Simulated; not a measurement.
Input file:

```yaml
crystal:
  periodic: [false, false, false]
  atoms:
    - {symbol: S, position_ang: [0.000000, 0.000000, 1.144937]}
    - {symbol: C, position_ang: [0.000000, 1.233876, -0.046290]}
    - {symbol: C, position_ang: [0.000000, -1.233876, -0.046290]}
    - {symbol: C, position_ang: [0.000000, 0.709173, -1.317138]}
    - {symbol: C, position_ang: [0.000000, -0.709173, -1.317138]}
    - {symbol: H, position_ang: [0.000000, 2.275343, 0.247168]}
    - {symbol: H, position_ang: [0.000000, -2.275343, 0.247168]}
    - {symbol: H, position_ang: [0.000000, 1.321934, -2.212047]}
    - {symbol: H, position_ang: [0.000000, -1.321934, -2.212047]}
basis:
  gaussian: {orbitals: "cc-pV(D+d)Z.json"}
correlation: {method: fic_mrcisd_q, electrons: outside_noble_gas, active_space: {window: {electrons: 8, orbitals: 8}}}
```

```sh
$ dft run in.yaml --threads 2 --pin off --events-out ev --progress --plain --max-ram 47616MiB --backend cuda --devices 0, --max-vram 37GiB
```

Log:

```
928 factors; integrals over basis functions are off by at most 1.1e-3 eV
mean field evaluation 1: about -14999.5034 eV, gradient 2.8e1 eV
mean field evaluation 2: about -14999.7362 eV, gradient 2.8e1 eV
mean field evaluation 4: about -15002.2750 eV, gradient 4.4e0 eV
mean field evaluation 8: about -15002.3528 eV, gradient 3.6e-1 eV
mean field evaluation 16: about -15002.3542 eV, gradient 2.6e-6 eV
mean field -15002.35422492 eV, -551.3263488051 hartree, gradient 2.6e-6 eV, S^2 0.000000; 0 other end points of the search recorded, 0 dependent functions left out; unrestricted orbitals would lower it
reference -15002.35422492 eV, -551.3263488051 hartree; 22, 22 occupied and 77, 77 virtual orbitals, 928 factors
state -15004.78300591 eV, -551.4156048600 hartree
contracted CI cycle   1: correlation 0.00000000 eV, 0.0000000000 hartree, residual 3.57e1 eV
contracted CI cycle   2: correlation -13.74133703 eV, -0.5049848216 hartree, residual 6.06e0 eV
contracted CI cycle   3: correlation -14.18644590 eV, -0.5213422708 hartree, residual 1.26e0 eV
contracted CI cycle   4: correlation -14.20690817 eV, -0.5220942454 hartree, residual 3.24e-1 eV
contracted CI cycle   5: correlation -14.20832983 eV, -0.5221464906 hartree, residual 8.91e-2 eV
contracted CI cycle   6: correlation -14.20843601 eV, -0.5221503925 hartree, residual 2.68e-2 eV
contracted CI cycle   7: correlation -14.20844573 eV, -0.5221507498 hartree, residual 7.81e-3 eV
contracted CI cycle   8: correlation -14.20844653 eV, -0.5221507793 hartree, residual 2.25e-3 eV
state -15004.78300591 eV, -551.4156048600 hartree; corrected -15021.49602047 eV, -552.0297968166 hartree
state -15004.63863097 eV, -551.4102991788 hartree
contracted CI cycle   1: correlation 0.00000000 eV, 0.0000000000 hartree, residual 3.61e1 eV
contracted CI cycle   2: correlation -13.90759254 eV, -0.5110945991 hartree, residual 5.87e0 eV
contracted CI cycle   3: correlation -14.32813074 eV, -0.5265490927 hartree, residual 1.11e0 eV
contracted CI cycle   4: correlation -14.34388718 eV, -0.5271281311 hartree, residual 2.63e-1 eV
contracted CI cycle   5: correlation -14.34480510 eV, -0.5271618642 hartree, residual 6.67e-2 eV
contracted CI cycle   6: correlation -14.34486264 eV, -0.5271639786 hartree, residual 1.91e-2 eV
contracted CI cycle   7: correlation -14.34486750 eV, -0.5271641574 hartree, residual 5.46e-3 eV
contracted CI cycle   8: correlation -14.34486788 eV, -0.5271641714 hartree, residual 1.50e-3 eV
state -15004.63863097 eV, -551.4102991788 hartree; corrected -15021.49600871 eV, -552.0297963844 hartree
state -15004.78300591 eV, -551.4156048600 hartree; corrected -15021.49602047 eV, -552.0297968166 hartree
2 active orbitals were swapped for others, from the solution at -15004.63860657 eV, -551.4102982820 hartree to that at -15004.78298700 eV, -551.4156041649 hartree; typed "places" are swapped only where nearly empty or full, and so, without "given_window_search", are "orbital_numbers", "shells" and a window whose orbitals a file names under [Active]
Total energy: -15021.49602047 eV, -552.0297968166 hartree
```

Ran on 2 threads of AMD EPYC 7R13 with a shared H100 80 GB, shared host: 14 s wall, 0.91 GiB peak host memory.
